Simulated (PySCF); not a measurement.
A run for PySCF: R-HF/STO-3G on SiH4 (SMILES [SiH4]).

```python
from pyscf import gto, scf, dft, mp
from pyscf.data.elements import chemcore

mol = gto.M(
    atom='''
    Si   -0.05350744   -0.06743010   -0.08312070
    H    -1.23488905    0.19413194    0.76714472
    H    -0.39871861    0.31536175   -1.47674465
    H     0.30812747   -1.49903288   -0.06645538
    H     1.08787252    0.76881701    0.34872434
    ''',
    basis='sto-3g',
    charge=0, spin=0, verbose=3, max_memory=1800)
mf = scf.RHF(mol)
mf.conv_tol = 1e-8
mf.max_cycle = 100
mf.kernel()
if not mf.converged:
    mf = mf.newton().run(mf.mo_coeff, mf.mo_occ)
```

It printed:

```
converged SCF energy = -287.909825197481
```

Self-consistency was reached.

Cost: roughly 0.21 core-seconds.
